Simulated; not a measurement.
The same path of H$_{4}$SSi$_{2}$ (7 atoms, charge 0, multiplicity 1) was run twice with different band settings. Lost on the way: Si2–H6. Made: Si1–H6.

Theory: RKS PBE-D4/def2-SVP.

Relaxed end points:

```xyz
7
Properties=species:S:1:pos:R:3
Si -0.873 1.040 -1.068
Si 0.070 -0.141 0.560
S 1.438 -1.746 0.141
H -1.304 0.106 -2.176
H -2.106 1.695 -0.482
H 0.499 0.523 1.842
H 2.276 -1.477 1.183
```

```xyz
7
Properties=species:S:1:pos:R:3
Si -0.721 0.899 -0.271
Si 0.257 -0.535 1.414
S 1.367 -1.613 -0.081
H -0.310 0.629 -1.698
H -2.226 0.786 -0.177
H -0.373 2.332 0.063
H 2.006 -2.497 0.749
```

Common settings: movable images 5; climbing image yes; optimiser quadratic models (default); start path through a guess of the saddle point; force threshold 0.05 eV/Å; iteration limit 60; end points relaxed.

| run | spring |
| --- | --- |
| 1 | 5.0 eV/Å² |
| 2 | 2.0 to 10.0 eV/Å², energy-weighted |

Task: What does each run give, and how far can it be trusted?

Result: Run 1: converged after 11 iterations, highest image 0.576 eV above the first end. A vibrational analysis at the climbing image gives one clearly imaginary mode, 595i cm⁻¹: a first-order saddle point.
Run 2: converged after 10 iterations, highest image 0.576 eV above the first end. Another band between the same ends (5 images) ends at a top of the same energy, where a vibrational analysis finds 1 clearly imaginary mode.
The orbitals stay closed-shell, which can raise the energy where a bond breaks towards radicals; this wasn't checked here.

Wall-clock times: PBE-D4/def2-SVP relaxation (2 runs, 7 atoms), 24 to 46 s each; PBE-D4/def2-SVP vibrational analysis, 60 s; PBE-D4/def2-SVP path search (2 runs, 7 atoms), 2 to 2.1 min each. They ran on one thread of Intel Xeon at 2.7 GHz. The times give a sense of scale, and aren't a controlled comparison. The hosts were shared with other jobs. The program was a development build.
